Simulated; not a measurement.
Input file for the program: R-CCSD(T)/aug-cc-pV(D+d)Z on H2S (SMILES S) with ghost functions, monomers drawn apart or pushed together. Files ending in .json are basis or fitting sets from the Basis Set Exchange.

Input:
```yaml
crystal:
  periodic: [false, false, false]
  atoms:
    - {symbol: S, position_ang: [-0.43153926, 0.53007563, 4.06436791]}
    - {symbol: H, position_ang: [-0.47958998, 1.13085349, 2.86513242]}
    - {symbol: H, position_ang: [0.89422946, 0.71401320, 4.16932656]}
basis:
  gaussian:
    orbitals: aug-cc-pV_D+d_Z.json
    ghost_atoms:
      - {symbol: N, position_ang: [0.40772971, -0.85728750, -0.59430610]}
      - {symbol: N, position_ang: [0.18693513, 0.07186987, -0.06743402]}
magnetization: {spin_polarized: false}
correlation: {method: ccsd_t, electrons: outside_noble_gas}
scf: {lower_state_search: off}
```

Program output:

```
WARN dft: RAYON_NUM_THREADS=2 ignored (pool sized by the plan → 2); use --threads N
Functional definition: HF
these checks for a lower state are left out or cut short: stability, starts, cluster_reference, orbital_swaps, neighbouring_geometries, increment
integrals: 0.09 GiB planned
733 factors; integrals over basis functions are off by at most 1.2e-3 eV
mean field: 0.15 GiB planned
mean field evaluation 1: about -10848.6730 eV, gradient 1.1e1 eV
mean field evaluation 2: about -10848.6728 eV, gradient 1.1e1 eV
mean field evaluation 4: about -10849.2281 eV, gradient 1.3e0 eV
mean field evaluation 8: about -10849.2408 eV, gradient 4.8e-4 eV
mean field -10849.24082820 eV, -398.7022465566 hartree, gradient 1.5e-6 eV, S^2 0.000000; 0 other end points of the search recorded, 0 dependent functions left out
5 core orbitals not correlated
reference -10849.24082820 eV, -398.7022465566 hartree; 4, 4 occupied and 87, 87 virtual orbitals, 733 factors
second order -4.26648094 eV of doubles, -0.00000000 eV of singles
coupled cluster: 0.29 GiB planned
cycle   1  -4.75015467 eV  change   -4.8e-1 eV  update   4.9e-2
cycle   2  -4.90641168 eV  change   -1.6e-1 eV  update   1.6e-2
cycle   3  -4.91628163 eV  change   -9.9e-3 eV  update   3.8e-3
cycle   4  -4.91584543 eV  change    4.4e-4 eV  update   1.0e-3
cycle   5  -4.91547237 eV  change    3.7e-4 eV  update   2.8e-4
cycle   6  -4.91541832 eV  change    5.4e-5 eV  update   8.6e-5
cycle   7  -4.91541961 eV  change   -1.3e-6 eV  update   3.1e-5
cycle   8  -4.91542178 eV  change   -2.2e-6 eV  update   1.1e-5
cycle   9  -4.91541982 eV  change    2.0e-6 eV  update   3.8e-6
perturbative correction -0.14159882 eV, -0.0052036608 hartree
Total energy: -10854.29784684 eV, -398.8880885639 hartree
Checks for a lower state left out: stability, starts, cluster_reference, orbital_swaps, neighbouring_geometries, increment
```

The run converged.

Cost: very roughly 3 core-seconds.
